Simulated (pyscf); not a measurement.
H₂C=CH–SH + hydrogen (H₂) → H₃C–CH₂–SH, a multi-bond step (singlet surface; H–S, H–H broken, C–H, C–H, H–S formed). PySCF, gas phase, ωB97X-D3(BJ)/def2-SVP geometries. Energies in kcal/mol from the separated reactants.

Small-basis levels: PySCF, no dispersion term, spherical d functions. 

**Question.** In single points B3LYP/6-31G* puts the saddle at 55.8 kcal/mol and the reaction energy at -38.8 kcal/mol. Should these be trusted to within a few kcal/mol? Compare with ωB97M-D3(BJ)/def2-TZVP.

**Answer.** ωB97M-D3(BJ)/def2-TZVP gives ΔE‡ = 60.0 kcal/mol and ΔE = -38.1 kcal/mol. B3LYP/6-31G* lies 4.2 kcal/mol under it in the barrier and 0.7 kcal/mol under it in the reaction energy, so on this step it does not hold to within 3.0 kcal/mol. ωB97M-D3(BJ)/def2-TZVP has limits of its own. One saddle was located; it need not be the lowest between these sides. A restricted solution here is unstable towards spin polarisation, so biradical character is likely and single-reference numbers are less safe.
